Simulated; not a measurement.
Gas-phase electronic energies from the program, PBE0-D4/def2-TZVP geometries. CBS: MP2 limit from def2 TZ/QZ plus the TZ coupled-cluster correction, frozen cores. This one scheme is used for every species. Functionals use def2-TZVPP. B3LYP here is the variant with VWN-RPA as its local correlation; programs differ in this. One conformer a species, not always the lowest.

Consider the substitution at a C–O bond: `C=C(Cl)OCC` + `C=CS` → `C=CSCC` + `C=C(O)Cl`.

CCSD(T)/CBS gives -0.37 eV.

(1) Another level gave -0.31 eV. Which?
A. B2PLYP/def2-TZVPP
B. B3LYP/def2-TZVPP
C. PBE-D4/def2-TZVPP
D. HF/def2-TZVPP

Largest T1 diagnostic among the species: 0.012.

## Answers

(1) A. B2PLYP -0.31, PBE-D4 -0.38, B3LYP -0.26, HF/def2-TZVPP -0.18 eV.

In def2-TZVPP, CCSD(T) changes the Hartree–Fock value by −0.15 eV (the triples alone add −0.02 eV) and MP2 changes it by −0.24 eV. The D4 term adds −0.05 eV with B3LYP and −0.02 eV with PBE0; it sums over pairs of atoms, weighted by their polarisabilities, and B3LYP, whose exchange is more repulsive, gets the larger term.

CCSD(T)/CBS has its own doubt, a few kJ/mol and more with outer-core shells, so smaller differences from it don't rank the levels.

Wall times of runs on species here (7 to 13 atoms): PBE0-D4/def2-TZVPP single point (4 runs), 0.75 to 7 s each on 2 to 4 threads, plus one NVIDIA H100 GPU for 2 of the runs; PBE0-D4/def2-TZVP vibrational analysis (2 runs), 20 to 44 s each on 2 to 4 threads. They ran on various AMD EPYC and Intel Xeon processors. The hosts and some GPUs were shared with other jobs. The program was a development build.
